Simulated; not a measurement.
Trial structure: [C2H3]+ (intended: bonds C1–C2, C1–H3, C2–H4, C2–H5), every atom displaced at random, sigma 0.10 A.

```xyz
5

C      0.8111    -0.0729    -0.0759
C     -0.4741    -0.0076    -0.0345
H      1.9299    -0.1899     0.1141
H     -1.0217     0.9746     0.0087
H     -1.2452    -0.7042    -0.0125
```
Charge +1, spin multiplicity 1.

### Question
Where does a relaxation with frozen-core MP2/def2-TZVP, restricted as run take it?

### Answer
After 11 energy evaluations the energy has fallen by 16.0 kcal/mol and it rearranges. Against the start: Newly counted as bonds: C1–H4 (2.11 → 1.28 Å). The end point (C2v): minimum.

Final geometry:
```xyz
5

C      0.6536    -0.0447     0.0124
C     -0.5245    -0.3921    -0.0232
H      1.6860     0.2682     0.0440
H     -0.2536     0.8579     0.0209
H     -1.5616    -0.6893    -0.0542
```

Bonds are judged by distance (1.2 times the sum of covalent radii, 1.32 for bridging hydrogen, 1.5 where pieces are held stiffly; atoms across a flat four-ring of two O, N, S or halogen bridges, and doubly bridged s-block atoms, are not joined).
